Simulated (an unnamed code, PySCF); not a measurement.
Pair of molecules: NH3 (SMILES N) (first 4 atoms) with NH3 (SMILES N); geometry from B3LYP-D3(BJ)/def2-TZVP, rigid monomers moved along the line of their centres of mass till H2···N5 is 4.03 Å.
(charge 0, multiplicity 1):
```xyz
8

N     -0.20289    -0.03620     0.25073
H      0.01979     0.13166     1.23083
H      0.61316    -0.45502    -0.18130
H     -0.33971     0.86602    -0.19109
N     -0.05476     0.10601     5.25585
H     -0.87731    -0.48420     5.19892
H      0.64488    -0.39552     5.79082
H     -0.30787     0.93312     5.78412
```

Counterpoise-corrected where a basis set is named; no monomer relaxation.

Frozen-core correlation. CBS(a, b) extrapolates the correlation energy as X⁻³ and adds the Hartree–Fock energy of set b.

Run with the unnamed code with Gaussian orbitals; PySCF for the dispersion terms.

PBE/def2-TZVPPD gives -0.68 kcal/mol for the interaction energy.

Problem. Where do these levels fall relative to PBE: PBE-D3(BJ)/def2-TZVPPD, r2SCAN/def2-TZVPPD, PBE0/def2-TZVPPD, wB97M-V/def2-TZVPPD, MP2/CBS(aug-cc-pVDZ, aug-cc-pVTZ), CCSD(T)/CBS(aug-cc-pVDZ, aug-cc-pVTZ).

Solution. PBE-D3(BJ)/def2-TZVPPD -0.08; r2SCAN/def2-TZVPPD 0.05; PBE0/def2-TZVPPD 0.02; wB97M-V/def2-TZVPPD -0.04; MP2/CBS(aug-cc-pVDZ, aug-cc-pVTZ) -0.04; CCSD(T)/CBS(aug-cc-pVDZ, aug-cc-pVTZ) -0.03 kcal/mol. 2 of 6 lie above PBE; the widest gap is to PBE-D3(BJ)/def2-TZVPPD.
